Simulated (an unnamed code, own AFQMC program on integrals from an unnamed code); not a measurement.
**Where AFQMC and coupled cluster stand for CH4Cl2GeS⁺, doublet**

```yaml
atoms:
  - { symbol: C, position_ang: [0.3787, 1.4117, 0.6856] }
  - { symbol: S, position_ang: [1.2448, 0.3204, -0.4917] }
  - { symbol: Ge, position_ang: [-0.1882, -1.3438, -0.5502] }
  - { symbol: Cl, position_ang: [0.4776, -2.6598, -2.1076] }
  - { symbol: Cl, position_ang: [-2.1526, -0.5945, -1.0495] }
  - { symbol: H, position_ang: [-0.6415, 1.6293, 0.3412] }
  - { symbol: H, position_ang: [0.9548, 2.3464, 0.7074] }
  - { symbol: H, position_ang: [0.3575, 0.9868, 1.6989] }
  - { symbol: H, position_ang: [-0.3428, -2.1428, 0.7491] }
```

Basis def2-SVP. Only valence electrons are correlated. AFQMC by an in-house program on the Cholesky factors that the unnamed code writes for its CCSD(T) run. ph-AFQMC/CISD is guided by a CISD state made of CCSD amplitudes; releasing the constraint for a short imaginary time cuts its bias at the price of noise, slowly where states lie close. ± is one standard error of the sampling. No spin–orbit coupling.

Determinant: UHF, the one that the program's search chose, which needn't be the lowest solution. The geometry is a PBE0/def2-SVP stationary point of this or a neighbouring charge and spin state.

No full CI on the walks' own integrals is used here. The released AFQMC energy serves as the reference, which it does only where one determinant dominates, the energy is flat over the last release times and near the phaseless one (40 meV or 2 meV an electron, half that with transition metals). On small molecules, where full CI could be run and the noise was under 10 meV, such values lay within 10 meV of it in 19 cases of 20, a flattering rate, since the rule was set on those same cases; what remains of the bias isn't in the error bar.

Cautions: no relativity below Rb; no spin-orbit coupling; inner d shell frozen; the released value is read at 0.90 1/Eh with a noise of 28 meV, more than in the cases checked (meV from the phaseless value at times in 1/Eh: -12 ± 17 at 0.21, -28 ± 19 at 0.42, -31 ± 21 at 0.63, -10 ± 28 at 0.90).

* T1 diagnostic: 0.0138
* weight of the determinant in the CISD state: 0.765
* ⟨S²⟩ of the determinant: 0.762
* size of the correlated space: 31 electrons in 90 orbitals

| level | correlation energy (eV) |
| --- | --- |
| MP2 | -16.4373 |
| CCSD | -18.1995 |
| CCSD(T) | -18.7119 |

Question: Estimate where phaseless AFQMC with a CISD trial lies against CCSD(T) on the same integrals.

Answer: 2.59 ± 0.62 mEh below CCSD(T).

Reference: AFQMC with the constraint released, correlation energy -18.792 ± 0.028 eV.

```json
{"level": "CCSD(T)", "E − E(reference) (mEh)": "2.95 ± 1.03", "share of correlation (%)": "99.57"}
{"level": "ph-AFQMC/CISD", "E − E(reference) (mEh)": "0.37 ± 1.20", "share of correlation (%)": "99.95"}
```

Released energies are given only where the last usable release times agree within the noise; a slower fall can still hide under it.

Wall time with 9 atoms in the input: CCSD(T)/def2-SVP in the unnamed code, 12 s on one NVIDIA H100 GPU, with one thread of AMD EPYC 7R13 (Zen 3). The hosts and some GPUs were shared with other jobs. The unnamed code was a development build.
